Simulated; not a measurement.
Molecule: C$_{3}$H$_{8}$BF$_{2}$N, charge 0, multiplicity 1. SMILES: CC(C)NB(F)F
Geometry from a B3LYP-D3(BJ)/def2-TZVP optimisation:
```
C
H 1 1.0912
N 1 1.4621 2 106.21
H 3 1.0090 1 114.91 2 180.00
B 3 1.3911 4 118.23 1 -180.00
F 5 1.3377 3 121.83 4 -180.00
F 5 1.3382 6 117.09 3 -180.00
C 1 1.5273 2 108.61 3 -119.15
H 8 1.0903 1 110.79 2 58.66
H 8 1.0914 9 108.53 1 121.94
H 8 1.0936 9 108.16 10 116.70
C 1 1.5273 2 108.61 3 119.15
H 12 1.0903 1 110.79 2 -58.66
H 12 1.0914 13 108.53 1 -121.94
H 12 1.0936 13 108.16 14 -116.70
```
Charge 0, spin multiplicity 1.


Property: enthalpy of formation at 298 K (from the atomisation energy, B3LYP-D3(BJ)/def2-TZVP harmonic zero-point and thermal terms from the program, and the atoms' enthalpies of formation in the G2/97 table, which holds older values for B and Si; no spin-orbit terms, and no core term in the frozen-core levels), in kcal/mol. Valence correlation only, unless marked. UHF or UKS for open shells. No spin-orbit coupling. Non-relativistic. The coupled-cluster limit lacks core correlation, which all-electron functionals hold. CBS(X,Y): correlation extrapolated as X^-3; Hartree-Fock from the larger set.

```
level                            program  enthalpy of formation at 298 K (kcal/mol)
------------------------  --------------  -----------------------------------------
revPBE-D3(BJ)/def2-TZVPD  unnamed + dftd3                                     -209.2
PBE0/6-31G*                      unnamed                                     -228.4
HSE06/def2-TZVPD                 unnamed                                     -223.3
CAM-B3LYP-D4/def2-TZVPD  unnamed + dftd4                                     -231.7
```

Question: What does CCSD(T)/CBS(cc-pVTZ,cc-pVQZ) give?

Answer: -219.4 kcal/mol, so CAM-B3LYP-D4/def2-TZVPD differs from it by -12.3 kcal/mol.
